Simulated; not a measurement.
# One shape, several levels: SiH3O− (SMILES [O-][SiH3])

Wanted: a comparison of 6 runs (PBE/STO-3G, PBE0/STO-3G, UPBE0/STO-3G, CCSDT/STO-3G, UCCSD(T)/STO-3G, FCI/STO-3G) of SiH3O−. 

The results are computed with an electronic-structure code.

5 further runs of the same task are left out: 5 that didn't finish.

## 1. The molecule

SiH3O− has 5 atoms, charge -1, and is taken as a singlet. SMILES: `[O-][SiH3]`. The H4–Si2 distance was set to 3.032 Å, away from the relaxed value. At this shape a bond of the SMILES string is far longer than usual.

Bond lengths: O1–Si2 1.535 Å, Si2–H3 1.516 Å, Si2–H5 1.516 Å. Angles: O1–Si2–H3 116.1°, O1–Si2–H5 116.1°, H3–Si2–H5 102.1°.

## 2. The energy at PBE/STO-3G (run 1)

job.yaml

```yaml
crystal:
  periodic: [false, false, false]
  atoms:
    - {symbol: O, position_ang: [-2.224713, 1.461620, 0.178471]}
    - {symbol: Si, position_ang: [-0.863243, 1.205830, -0.481829]}
    - {symbol: H, position_ang: [-0.884983, 0.942810, -1.974229]}
    - {symbol: H, position_ang: [0.697830, -1.174610, 0.561420]}
    - {symbol: H, position_ang: [0.152937, 2.325270, -0.370349]}
basis:
  gaussian:
    orbitals: STO-3G
total_charge: -1
hamiltonian:
  xc: pbe
accuracy: high
```

The run is started by

```sh
$ dft run job.yaml --threads 1 --pin off --max-ram 2610MiB --events-out events.jsonl --progress --plain --runs-dir runs
```

The program printed:

```text
Warning: RAYON_NUM_THREADS=1 ignored (pool sized by the plan → 1); use --threads N
Functional definition: PBE
  name "PBE"
  parameter kappa = 0.804
  parameter beta = 0.06672455060314922
  exchange = pbe_x(kappa = kappa, mu = beta*pi^2/3)
  correlation = pbe_c(beta = beta)
289 factors; integrals over basis functions are off by at most 2.9e-8 eV
mean field evaluation 1: about -9830.8949 eV, gradient 3.1e1 eV
mean field evaluation 2: about -9806.4683 eV, gradient 4.8e1 eV
mean field evaluation 4: about -9836.6350 eV, gradient 1.4e1 eV
mean field evaluation 8: about -9837.1437 eV, gradient 1.1e1 eV
mean field evaluation 16: about -9837.7232 eV, gradient 3.6e-3 eV
mean field -9837.72316603 eV, -361.5296581033 hartree, gradient 2.2e-9 eV, S^2 0.000000; 0 other end points of the search recorded, 0 dependent functions left out
reference -9837.72316782 eV, -361.5296581692 hartree; 13, 13 occupied and 4, 4 virtual orbitals, 289 factors
Total energy: -9837.72316782 eV, -361.5296581692 hartree
```

Wall time 0.95 s (1 thread of Arm Neoverse V1, shared host).

## 3. The energy at PBE0/STO-3G (run 2)

run.yaml

```yaml
crystal:
  periodic: [false, false, false]
  atoms:
    - {symbol: O, position_ang: [-2.224713, 1.461620, 0.178471]}
    - {symbol: Si, position_ang: [-0.863243, 1.205830, -0.481829]}
    - {symbol: H, position_ang: [-0.884983, 0.942810, -1.974229]}
    - {symbol: H, position_ang: [0.697830, -1.174610, 0.561420]}
    - {symbol: H, position_ang: [0.152937, 2.325270, -0.370349]}
basis:
  gaussian:
    orbitals: STO-3G
total_charge: -1
magnetization:
  spin_polarized: false
  initial_magnetization: 0
hamiltonian:
  xc: pbe0
accuracy: high
```

The run is started by

```sh
$ dft run run.yaml --threads 1 --pin off --max-ram 2610MiB --events-out events.jsonl --progress --plain --runs-dir runs
```

The program printed:

```text
Warning: RAYON_NUM_THREADS=1 ignored (pool sized by the plan → 1); use --threads N
Functional definition: PBE0
  name "PBE0"
  parameter a = 0.25
[... 2 set-up lines as earlier in the session ...]
  exchange = (1 - a)*pbe_x(kappa = kappa, mu = beta*pi^2/3) + a*exact_x
[... 1 set-up line as earlier in the session ...]
289 factors; integrals over basis functions are off by at most 2.9e-8 eV
mean field evaluation 1: about -9834.3920 eV, gradient 1.8e1 eV
mean field evaluation 2: about -9815.6995 eV, gradient 3.2e1 eV
mean field evaluation 4: about -9836.7061 eV, gradient 1.4e1 eV
mean field evaluation 8: about -9837.9914 eV, gradient 6.6e0 eV
mean field evaluation 16: about -9838.3433 eV, gradient 2.0e-8 eV
mean field -9838.34331099 eV, -361.5524480102 hartree, gradient 7.6e-8 eV, S^2 0.000000; 0 other end points of the search recorded, 0 dependent functions left out
reference -9838.34331234 eV, -361.5524480599 hartree; 13, 13 occupied and 4, 4 virtual orbitals, 289 factors
Total energy: -9838.34331234 eV, -361.5524480599 hartree
```

It took 0.99 s on 1 thread of Arm Neoverse V1, shared host; peak memory 0.091 GiB.

## 4. The energy at UPBE0/STO-3G (run 3)

run.yaml: that of step 3 with these lines changed.

```diff
@@ -13,4 +13,3 @@
 magnetization:
-  spin_polarized: false
-  initial_magnetization: 0
+  spin_polarized: true
 hamiltonian:
```

The run is started by

```sh
$ dft run run.yaml --threads 1 --pin off --max-ram 2610MiB --events-out events.jsonl --progress --plain --runs-dir runs
```

The program printed (excerpt; [...] marks lines left out):

```text
Warning: RAYON_NUM_THREADS=1 ignored (pool sized by the plan → 1); use --threads N
[... 7 set-up lines as earlier in the session ...]
289 factors; integrals over basis functions are off by at most 2.9e-8 eV
mean field evaluation 1: about -9834.3920 eV, gradient 1.3e1 eV
mean field evaluation 2: about -9815.6995 eV, gradient 2.3e1 eV
mean field evaluation 4: about -9836.7061 eV, gradient 1.0e1 eV
mean field evaluation 8: about -9837.9914 eV, gradient 4.7e0 eV
mean field evaluation 16: about -9838.3433 eV, gradient 1.3e-8 eV
mean field evaluation 32: about -9807.8489 eV, gradient 6.7e1 eV
mean field -9838.71755484 eV, -361.5662012181 hartree, gradient 2.6e-8 eV, S^2 0.562491; 3 other end points of the search recorded, 0 dependent functions left out
reference -9838.71755620 eV, -361.5662012679 hartree; 13, 13 occupied and 4, 4 virtual orbitals, 289 factors
Total energy: -9838.71755620 eV, -361.5662012679 hartree
```

Wall time 3.9 s (1 thread of Arm Neoverse V1, shared host); peak memory 0.12 GiB.

Runs 4 to 5 aren't shown in full; the table further down has their settings and results.

## 5. The energy at FCI/STO-3G (run 6)

input.yaml

```yaml
crystal:
  periodic: [false, false, false]
  atoms:
    - {symbol: O, position_ang: [-2.224713, 1.461620, 0.178471]}
    - {symbol: Si, position_ang: [-0.863243, 1.205830, -0.481829]}
    - {symbol: H, position_ang: [-0.884983, 0.942810, -1.974229]}
    - {symbol: H, position_ang: [0.697830, -1.174610, 0.561420]}
    - {symbol: H, position_ang: [0.152937, 2.325270, -0.370349]}
basis:
  gaussian: {orbitals: STO-3G}
total_charge: -1
correlation: {method: fci, frozen_orbitals: {H: 0, O: 1, Si: 5}}
accuracy: high
```

The run is started by

```sh
$ dft run input.yaml --threads 1 --pin off --max-ram 2610MiB --events-out events.jsonl --progress --plain --runs-dir runs
```

The program printed (excerpt; [...] marks lines left out):

```text
Warning: RAYON_NUM_THREADS=1 ignored (pool sized by the plan → 1); use --threads N
Functional definition: HF
  name "HF"
[...]
289 factors; integrals over basis functions are off by at most 2.9e-8 eV
[...]
mean field -9815.78270396 eV, -360.7233609942 hartree, gradient 9.6e-8 eV, S^2 0.000000; 0 other end points of the search recorded, 0 dependent functions left out; unrestricted orbitals would lower it
[...]
unrestricted determinant -9817.83040161 eV, -360.7986124946 hartree, S^2 0.9471
6 core orbitals not correlated: weight in the atoms' cores, before any rotation towards them, 1.000 or more for the frozen orbitals, at most 0.000 for the correlated occupied ones
reference -9815.78270396 eV, -360.7233609942 hartree; 7, 7 occupied and 4, 4 virtual orbitals, 289 factors
state -9820.60271307 eV, -360.9004930618 hartree
Total energy: -9820.60271307 eV, -360.9004930618 hartree
```

It took 0.62 s on 1 thread of Arm Neoverse V1, shared host.

## 6. The series

| run | level | frozen core orbitals | energy (Eh) | wall time |
| --- | --- | --- | --- | --- |
| 1 | PBE/STO-3G | – | -361.529658 | 0.95 s |
| 2 | PBE0/STO-3G | – | -361.552448 | 0.99 s |
| 3 | UPBE0/STO-3G | – | -361.566201 | 3.9 s |
| 4 | CCSDT/STO-3G | 6 | -360.900744 | 0.24 s |
| 5 | UCCSD(T)/STO-3G | 6 | -360.893705 | 0.34 s |
| 6 | FCI/STO-3G | 6 | -360.900493 | 0.62 s |

## 7. Outcome

| quantity | value |
| --- | --- |
| run 6: total energy | -360.90049 Eh |
| run 6: correlation energy (6 core orbitals frozen) | -177.1 mEh |

Against full CI in this basis: CCSDT -0.3 mEh; UCCSD(T) +6.8 mEh. Totals of different functionals can't be ranked against each other. In run 4 the log says that unrestricted orbitals would lower the reference, so the values rest on an unstable closed-shell determinant (other closed-shell runs at this shape may share the fault). In runs 1, 2, 3, 4, 5, 6 the basis is minimal, so the values are rough. Spin contamination of the reference: run 5 ⟨S²⟩ = 0.95, run 3 ⟨S²⟩ = 0.56. Where it is this large, the reference is a mixture of spin states, and values that rest on it are in doubt. All runs together took 7 s, the longest 3.9 s.
